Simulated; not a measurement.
**Rock-salt YN**

Method: PBEsol (plane waves, PAW).

Run with plane-wave cutoff 520 eV, 24×24×24 k mesh, Fermi–Dirac smearing 0.01 eV, scalar-relativistic PAW data made under PBE.

Cell (relaxed at this level):

```
YN
1.0
    0.00000     2.42821     2.42821
    2.42821     0.00000     2.42821
    2.42821     2.42821     0.00000
Y N
1 1
Direct
  0.00000   0.00000   0.00000
  0.50000   0.50000   0.50000
```

elastic constant C11: 348 GPa
elastic constant C12: 82.7 GPa
elastic constant C44: 126 GPa
Voigt–Reuss–Hill bulk modulus: 171 GPa
Voigt–Reuss–Hill shear modulus (Hill average): 129 GPa

Note: the solid has no gap at this level, which affects its response.

Elastic constants are with the ions relaxed.

Computed values are for the static lattice.

Computing time: around 4 core-minutes (rough).
